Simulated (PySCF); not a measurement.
Compound: C4H9O (charge -1).
Bonds: C1–C2, C2–C3, C2–C4, C2–O5. Hydrogens: H6, H7, H8 on C1; H9, H10, H11 on C3; H12, H13, H14 on C4.

The same species was optimised twice, with GFN2-xTB and with PBE0-D3(BJ)/def2-SVP (PySCF), and the same property calculations (PySCF, gas phase) were run on both structures.

```
   coordinate  GFN2-xTB  PBE0-D3(BJ)/def2-SVP  change
    C3–H9 (Å)     1.092                 1.110  +0.018
    C1–H6 (Å)     1.092                 1.110  +0.018
   C4–H13 (Å)     1.092                 1.110  +0.018
    C2–C3 (Å)     1.585                 1.569  -0.016
    C2–C4 (Å)     1.585                 1.569  -0.016
    C1–C2 (Å)     1.585                 1.570  -0.015
   C4–H14 (Å)     1.089                 1.104  +0.015
    C1–H8 (Å)     1.089                 1.104  +0.015
   C4–H12 (Å)     1.089                 1.104  +0.015
    C1–H7 (Å)     1.089                 1.104  +0.015
   C3–H10 (Å)     1.089                 1.104  +0.015
   C3–H11 (Å)     1.089                 1.104  +0.015
    C2–O5 (Å)     1.305                 1.312  +0.007
 C2–C3–H9 (°)     112.2                 115.9    +3.7
C2–C4–H13 (°)     112.2                 115.8    +3.6
 C2–C1–H6 (°)     112.2                 115.8    +3.6
 C3–C2–C4 (°)     105.0                 106.5    +1.5
 C1–C2–C4 (°)     105.1                 106.5    +1.4
 C1–C2–C3 (°)     105.1                 106.5    +1.4
 C3–C2–O5 (°)     113.6                 112.3    -1.3
 C4–C2–O5 (°)     113.6                 112.3    -1.3
```

Rotational constants: A = 4787, B = 4786, C = 4560 MHz (GFN2-xTB) against A = 4843, B = 4842, C = 4539 MHz (PBE0-D3(BJ)/def2-SVP). Point groups within 0.08 Å: C3v and C3v. Atoms that the bonding makes alike are paired by their places after alignment.

On the GFN2-xTB structure: HOMO (eV) 0.53 [PBE0/pcSseg-1]; LUMO (eV) 5.83 [PBE0/pcSseg-1]; GIAO shielding of C1/C3/C4 (mean) (ppm) 147.3 [PBE0/pcSseg-1]; GIAO shielding of C2 (ppm) 109.2 [PBE0/pcSseg-1]; GIAO shielding of O5 (ppm) 223.1 [PBE0/pcSseg-1].

What do these properties become on the PBE0-D3(BJ)/def2-SVP structure?

| property | level | on GFN2-xTB | on PBE0-D3(BJ)/def2-SVP | change |
| --- | --- | --- | --- | --- |
| HOMO (eV) | PBE0/pcSseg-1 | 0.53 | 0.49 | -0.04 |
| LUMO (eV) | PBE0/pcSseg-1 | 5.83 | 5.79 | -0.04 |
| energy, GFN2-xTB geometry as zero (kcal/mol) | PBE0/pcSseg-1 | 0.0 | -1.1 | -1.1 |
| GIAO shielding of C1/C3/C4 (mean) (ppm) | PBE0/pcSseg-1 | 147.3 | 144.6 | -2.7 |
| GIAO shielding of C2 (ppm) | PBE0/pcSseg-1 | 109.2 | 112.7 | +3.5 |
| GIAO shielding of O5 (ppm) | PBE0/pcSseg-1 | 223.1 | 211.6 | -11.5 |

The heavy atoms differ by 0.017 Å rms after alignment (one structure mirrored). Among all bonds C1–H6, C3–H9 and C4–H13 change most and about equally (+0.018 Å). Changes are differences of the printed values. Neither structure is proved a minimum here. Geometry: PBE0-D3(BJ)/def2-SVP; no solvent, vibrations or thermal averaging.

Wall times with 14 atoms in the input: PBE0/pcSseg-1 NMR shielding (2 runs), 6.4 to 11 s each; PBE0-D3(BJ)/def2-SVP geometry optimisation, 25 s. They ran on one thread of AMD EPYC 9R45 (where recorded). The times give a sense of scale, and aren't a controlled comparison. Some hosts were shared with other jobs.
